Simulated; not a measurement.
Input for the program: R-B3LYP/def2-TZVPP on C2H6S (SMILES CCS), a point of a torsion scan.

Input:
```yaml
crystal:
  periodic: [false, false, false]
  atoms:
    - {symbol: C, position_ang: [-0.79417403, 0.49864909, 0.12787428]}
    - {symbol: C, position_ang: [0.10809237, -0.69991631, -0.07781354]}
    - {symbol: S, position_ang: [1.80793980, -0.41800888, 0.55818701]}
    - {symbol: H, position_ang: [-1.77364855, 0.29621915, -0.30177742]}
    - {symbol: H, position_ang: [-0.38008378, 1.38011174, -0.35783968]}
    - {symbol: H, position_ang: [-0.92094140, 0.70921792, 1.18846327]}
    - {symbol: H, position_ang: [-0.28508564, -1.57925493, 0.43430805]}
    - {symbol: H, position_ang: [0.22816860, -0.93049326, -1.13580509]}
    - {symbol: H, position_ang: [1.49534608, 0.58285084, 1.37593623]}
basis:
  gaussian:
    orbitals: def2-TZVPP
hamiltonian:
  xc: {name: B3LYP}
scf: {lower_state_search: off}
```

Output:

```
WARN dft: RAYON_NUM_THREADS=1 ignored (pool sized by the plan → 1); use --threads N
Functional definition: B3LYP
these checks for a lower state are left out or cut short: stability, starts, cluster_reference, orbital_swaps, neighbouring_geometries, increment
integrals: 0.09 GiB planned
1010 factors; their error is unknown
mean field: 0.82 GiB planned
mean field evaluation 1: about -13001.5931 eV, gradient 5.7e1 eV
mean field evaluation 2: about -12994.1061 eV, gradient 7.6e1 eV
mean field evaluation 4: about -13009.2225 eV, gradient 3.8e0 eV
mean field evaluation 8: about -13009.2523 eV, gradient 4.8e-2 eV
mean field evaluation 16: about -13009.2441 eV, gradient 1.6e-5 eV
mean field -13009.24409220 eV, -478.0809024062 hartree, gradient 4.5e-6 eV, S^2 0.000000; 0 other end points of the search recorded, 0 dependent functions left out
reference -13009.24433456 eV, -478.0809113124 hartree; 17, 17 occupied and 171, 171 virtual orbitals, 1010 factors
Total energy: -13009.24433456 eV, -478.0809113124 hartree
Checks for a lower state left out: stability, starts, cluster_reference, orbital_swaps, neighbouring_geometries, increment
```

Self-consistency was reached.

Cost: very roughly 2.8 core-seconds.
